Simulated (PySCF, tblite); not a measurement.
Isomers of C5H8Cl (doublet state). Computed with GFN2-xTB (tblite): harmonic, unscaled wavenumbers at the GFN2-xTB geometry, gas phase. Errors from tens to a few hundred cm⁻¹ against measured bands are possible. One conformer each. Open shells enter through the occupations alone, without spin polarisation, and single modes of such species can be off by tens of per cent.

Electronic energies: B3LYP/pcH-1 single points on the GFN2-xTB geometries (PySCF, gas phase).

| SMILES | electronic energy, lowest = 0 (kJ/mol) |
| --- | --- |
| [CH2]/C(C)=C/CCl | 0.0 |
| [CH2][C@@H]1CC[C@@H]1Cl | 100.6 |
| C[C]1CC(Cl)C1 | 74.1 |
| CC(C)/C=[C]\Cl | 107.7 |

How do GFN2-xTB zero-point energies change the relative energies?

```tsv
SMILES	ZPE (kJ/mol)	of it from modes above 1550 cm⁻¹	electronic (kJ/mol)	with ZPE, lowest = 0 (kJ/mol)	lowest mode (cm⁻¹)	rings
[CH2]/C(C)=C/CCl	293.4	146.4	0.0	0.0	57	0
C[C]1CC(Cl)C1	295.5	140.6	74.1	76.2	42	1
[CH2][C@@H]1CC[C@@H]1Cl	296.3	145.5	100.6	103.5	72	1
CC(C)/C=[C]\Cl	297.5	155.0	107.7	111.8	34	0
```

The zero-point energies span 4.1 kJ/mol, from `[CH2]/C(C)=C/CCl` to `CC(C)/C=[C]\Cl`. The order is unchanged.

And how do the electronic energies of GFN2-xTB itself compare?

`[CH2]/C(C)=C/CCl` 0.0; `C[C]1CC(Cl)C1` 12.3; `[CH2][C@@H]1CC[C@@H]1Cl` 41.0; `CC(C)/C=[C]\Cl` 65.5 kJ/mol, lowest = 0. Against the energies above, taken from the same isomer `[CH2]/C(C)=C/CCl`, the largest difference is 61.8 kJ/mol.

What do entropy and thermal enthalpy add at 298.15 K and 1 bar (rigid rotor, harmonic oscillator, one conformer each)?

```tsv
SMILES	point group	symmetry number	S (J/(mol K))	H − H(0) (kJ/mol)	ZPE + H − H(0) − TS (kJ/mol)
[CH2]/C(C)=C/CCl	C1	1	364.3	22.24	207.1
C[C]1CC(Cl)C1	Cs	1	362.4	21.21	208.7
[CH2][C@@H]1CC[C@@H]1Cl	C1	1	351.0	20.62	212.3
CC(C)/C=[C]\Cl	Cs	1	370.8	22.61	209.6
```

S holds R ln(2S + 1) for the spin.

Wall time of the runs with 14 atoms in the input: PySCF (4 runs), 39 to 63 s each. They ran on one thread of Arm Neoverse V1 or Arm Neoverse V2. The times give a sense of scale. The hosts were shared with other jobs.
